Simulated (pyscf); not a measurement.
HO–Si(OH)(F)–F (SMILES O[Si](O)(F)F) + H₂O (SMILES O) + H₂O (SMILES O) → HO–Si(OH)(OH)–F (SMILES O[Si](O)(O)F) + HF (SMILES F) + H₂O (SMILES O), a multi-bond step (singlet surface; F–Si, H–O, H–O broken, O–Si, F–H, H–O formed). Optimised with ωB97X-D3(BJ)/def2-SVP in PySCF. Energies in kJ/mol from the separated reactants.

Small-basis levels: PySCF, no dispersion term, spherical d functions. AM1 to PM7: differences of heats of formation from MOPAC. GFN2-xTB: tblite. Cost: rough CPU time at the saddle relative to B3LYP/6-31G*, from one job on a shared machine.

```
level                   barrier  reaction energy        cost
----------------------  -------  ---------------  ----------
HF/6-31G*                  70.3            +60.4         0.1
MP2/6-31G*                -14.4            +60.6         0.2
PBE/6-31G*                -58.2            +65.7           1
B3LYP/STO-3G             -256.9            +56.5         0.6
B3LYP/LANL2DZ            -123.8            +12.5         0.7
B3LYP/6-31G*              -23.4            +66.7           1
B3LYP/def2-SVP            -47.7            +42.8         0.9
GFN2-xTB                   47.6            +43.3           –
PM3                       196.7            +40.3           –
ωB97M-D3(BJ)/def2-TZVP     12.4            +38.2           –
```

Against the last row the barrier runs from -269.3 (B3LYP/STO-3G) to +184.3 kJ/mol (PM3). ωB97M-D3(BJ)/def2-TZVP has limits of its own. On the reactant side the descent ends in an adduct with a O–Si contact, 43.9 kJ/mol under the separated species and 56.5 kJ/mol under the saddle at ωB97X-D3(BJ)/def2-TZVP. On the product side the descent ends in a bound adduct (not fully relaxed), 96.0 kJ/mol under the separated species and 71.9 kJ/mol under the saddle at ωB97X-D3(BJ)/def2-TZVP. At ωB97M-D3(BJ) the saddle lies under the separated products, which points to a path from their complex (located at ωB97X-D3(BJ) alone), and parting the products costs more than the saddle. What is counted as formed (O–Si) is already present as a longer contact in the reactant adduct; forming that adduct is a step of its own. This is the saddle that the search found; another between the same sides may lie lower.
